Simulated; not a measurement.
in.yaml

```yaml
crystal:
  periodic: [false, false, false]
  atoms:
    - {symbol: O, position_ang: [0.000000, 0.000000, 0.000000]}
    - {symbol: C, position_ang: [0.000000, 0.000000, 1.150340]}
basis:
  gaussian: {orbitals: 6-31G}
correlation: {method: fci, electrons: outside_noble_gas}
```

```sh
$ dft run in.yaml --threads 1 --pin off --events-out ev --progress --plain --max-ram 3956MiB --backend cpu
```

Log:

```
342 factors; integrals over basis functions are off by at most 4.6e-8 eV
mean field evaluation 1: about -3064.4821 eV, gradient 2.5e1 eV
mean field evaluation 2: about -3064.4937 eV, gradient 2.5e1 eV
mean field evaluation 4: about -3065.8009 eV, gradient 1.3e0 eV
mean field evaluation 8: about -3065.8069 eV, gradient 9.4e-4 eV
mean field -3065.80691137 eV, -112.6663259141 hartree, gradient 2.4e-6 eV, S^2 0.000000; 0 other end points of the search recorded, 0 dependent functions left out
2 core orbitals not correlated: weight in the atoms' cores, before any rotation towards them, 1.000 or more for the frozen orbitals, at most 0.000 for the correlated occupied ones
reference -3065.80691137 eV, -112.6663259141 hartree; 5, 5 occupied and 11, 11 virtual orbitals, 342 factors
state -3071.79634938 eV, -112.8864337013 hartree
Total energy: -3071.79634938 eV, -112.8864337013 hartree
```

Natural occupations: 1.9887 1.9748 1.9511 1.9396 1.9396 0.0692 0.0692 0.0244 0.0129 0.0086 0.0072 0.0072 0.0034 0.0015 0.0015 0.0011.

Ran on 1 thread of AMD EPYC 7R13, shared host: 28 s wall, 0.49 GiB peak host memory.
